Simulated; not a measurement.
Job for the program: R-SVWN5/def2-TZVPPD on CH4S (SMILES CS). Files ending in .json are basis or fitting sets from the Basis Set Exchange.

Input:
```yaml
crystal:
  periodic: [false, false, false]
  atoms:
    - {symbol: C, position_ang: [0.84049777, 0.87349311, 3.80126741]}
    - {symbol: S, position_ang: [-0.31620215, -0.51587325, 4.02732953]}
    - {symbol: H, position_ang: [0.71253457, 1.33833199, 2.82620262]}
    - {symbol: H, position_ang: [0.59503169, 1.60107145, 4.57294505]}
    - {symbol: H, position_ang: [1.87169373, 0.55429355, 3.93597637]}
    - {symbol: H, position_ang: [0.15070214, -1.28211226, 3.02898359]}
basis:
  gaussian:
    orbitals: def2-TZVPPD.json
hamiltonian:
  xc: {name: SVWN5}
scf: {lower_state_search: off}
```

### Question
What total energy does the run end on?

### Answer
-436.9634 hartree.
